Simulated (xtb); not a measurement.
CH5N, triplet, at the geometry of the source list (a higher spin typed on purpose: for a closed-shell molecule this is an excited state); GFN-FF run with xtb.

The xtb input:
```
$ xtb mol.xyz --gfnff --uhf 2 --json

# file mol.xyz
7

C     -0.56500000     0.09650000    -0.01810000
N      0.84900000    -0.09110000    -0.30040000
H     -1.13450000    -0.61880000    -0.61070000
H     -0.84960000     1.10190000    -0.32720000
H     -0.83900000    -0.03220000     1.03900000
H      1.13770000    -1.02450000    -0.02250000
H      1.40140000     0.56820000     0.23990000
```

Q: Write the output that xtb gives for this input, abridged.

A: 
```
   ID    Z sym.   atoms
    1    6 C      1
    2    7 N      2
    3    1 H      3-7

           -------------------------------------------------
          |                Calculation Setup                |
           -------------------------------------------------

          ==================== Thresholds ====================
          CN  :   150.00000
          rep :   500.00000
          disp:  2500.00000
          HB1 :   250.00000
          HB2 :   450.00000

          Pauling EN used:
          Z : 1  EN :  2.20
          Z : 6  EN :  2.55
          Z : 7  EN :  3.04
          electric field strengths (au): 0.000

           -------------------------------------------------
          |           Force Field Initialization            |
           -------------------------------------------------

          distances ...
          ----------------------------------------
          generating topology and atomic info file ...
          pair mat ...
          computing topology distances matrix with Floyd-Warshall algo ...
          making topology EEQ charges ...
          #fragments for EEQ constrain: 1
          ----------------------------------------
          generating topology and atomic info file ...
          pair mat ...
          computing topology distances matrix with Floyd-Warshall algo ...
          making topology EEQ charges ...
          #fragments for EEQ constrain: 1
          rings ...
          # BATM   12
          # H in HB   2

  atom   neighbors  erfCN metchar sp-hybrid imet pi  qest     coordinates
    1  C       4    3.49   0.00         3    0    0  -0.000   -1.067695    0.182359   -0.034204
    2  N       3    2.78   0.00         3    0    0  -0.313    1.604377   -0.172154   -0.567674
    3  H       1    0.97   0.00         0    0    0   0.026   -2.143894   -1.169363   -1.154056
    4  H       1    0.97   0.00         0    0    0   0.026   -1.605511    2.082289   -0.618318
    5  H       1    0.97   0.01         0    0    0   0.026   -1.585480   -0.060849    1.963425
    6  H       1    0.98   0.00         0    0    0   0.117    2.149941   -1.936024   -0.042519
    7  H       1    0.98   0.00         0    0    0   0.117    2.648262    1.073742    0.453345

          #atoms :   7
          #bonds :   6
          #angl  :   9
          #tors  :   7
          #nmol  :   1
          #optfrag :   1
           -------------------------------------------------
          |                   G F N - F F                   |
          |          A general generic force-field          |
          |                  Version 1.0.3                  |
           -------------------------------------------------
          Number of HB bonds (bound hydrogen)     0
          Number of HB bonds (unbound hydrogen)   0
          Number of XB bonds                      0

         :::::::::::::::::::::::::::::::::::::::::::::::::::::
         ::                     SUMMARY                     ::
         :::::::::::::::::::::::::::::::::::::::::::::::::::::
         :: total energy              -0.941355614062 Eh    ::
         :: gradient norm              0.012995575498 Eh/a0 ::
         ::.................................................::
         :: bond energy               -0.970500605814 Eh    ::
         :: angle energy               0.001674614915 Eh    ::
         :: torsion energy             0.000195067838 Eh    ::
         :: repulsion energy           0.048435833297 Eh    ::
         :: electrostat energy        -0.019725805448 Eh    ::
         :: dispersion energy         -0.001422814051 Eh    ::
         :: HB energy                  0.000000000000 Eh    ::
         :: XB energy                  0.000000000000 Eh    ::
         :: bonded atm energy         -0.000011904798 Eh    ::
         :: external energy            0.000000000000 Eh    ::
         :: add. restraining           0.000000000000 Eh    ::
         :: total charge               0.000000000000 e     ::
         :::::::::::::::::::::::::::::::::::::::::::::::::::::

           -------------------------------------------------
          |                Property Printout                |
           -------------------------------------------------

molecular dipole:
                 x           y           z       tot (Debye)
 q only:       -0.103      -0.032       0.297       0.802

           -------------------------------------------------
          | TOTAL ENERGY               -0.941355614062 Eh   |
          | GRADIENT NORM               0.012995575498 Eh/α |
           -------------------------------------------------
########################################################################
[WARNING] Runtime exception occurred
-1- gfnff_setup: Could not read topology file.
########################################################################

normal termination of xtb
```
